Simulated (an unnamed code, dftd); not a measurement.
Species: C₂H₅S, charge 0, doublet. C2H5S (SMILES [CH2]SC, doublet).
B3LYP-D3(BJ)/def2-TZVP minimum from the unnamed code:
```
S
C 1 1.7031
H 2 1.0784 1 117.39
H 2 1.0789 3 120.79 1 -172.67
C 1 1.8098 2 101.63 3 178.37
H 5 1.0884 1 107.19 2 179.31
H 5 1.0892 6 109.47 1 -119.70
H 5 1.0894 6 109.32 7 -120.69
```
Charge 0, spin multiplicity 2.

Wanted: enthalpy of formation at 298 K (by atomisation, with harmonic B3LYP-D3(BJ) thermal terms and the atoms' measured values of the G2/97 table; no spin-orbit terms), in kJ/mol. Open shells are spin-unrestricted; no spin-orbit coupling. Correlated methods leave the cores frozen. Rows without X2C or -DK are non-relativistic. CBS(X,Y): correlation extrapolated as X^-3, Hartree-Fock from the larger set. A bracket is a step between two methods taken in the basis named. The functionals are non-relativistic, so their misses hold any scalar relativity. '+ core + X2C': CCSD(T) terms for core correlation (cc-pwCVTZ, 1s frozen past Ne) and scalar relativity (cc-pVTZ-DK). For partners of very few electrons the exact lower level stands in for a higher one.

```json
[
 {"level": "PBE0/def2-TZVPD", "program": "unnamed code", "enthalpy of formation at 298 K (kJ/mol)": "118.6", "difference against the last row": "-9.2"},
 {"level": "r2SCANh-D4/def2-TZVPD", "program": "unnamed code + dftd4", "enthalpy of formation at 298 K (kJ/mol)": "122.6", "difference against the last row": "-5.2"},
 {"level": "CAM-B3LYP-D4/def2-TZVPD", "program": "unnamed code + dftd4", "enthalpy of formation at 298 K (kJ/mol)": "124.3", "difference against the last row": "-3.5"},
 {"level": "CCSD(T)/cc-pV(D+d)Z", "program": "unnamed code", "enthalpy of formation at 298 K (kJ/mol)": "356.5", "difference against the last row": "228.7"},
 {"level": "CCSDT(Q)/cc-pV(D+d)Z", "program": "unnamed code", "enthalpy of formation at 298 K (kJ/mol)": "354.2", "difference against the last row": "226.4"},
 {"level": "CCSD(T)/CBS(cc-pV(T+d)Z,cc-pV(Q+d)Z) + [CCSDT(Q) - CCSD(T)]/cc-pV(D+d)Z + core + X2C", "program": "unnamed code", "enthalpy of formation at 298 K (kJ/mol)": "127.8", "difference against the last row": "0.0"}
]
```
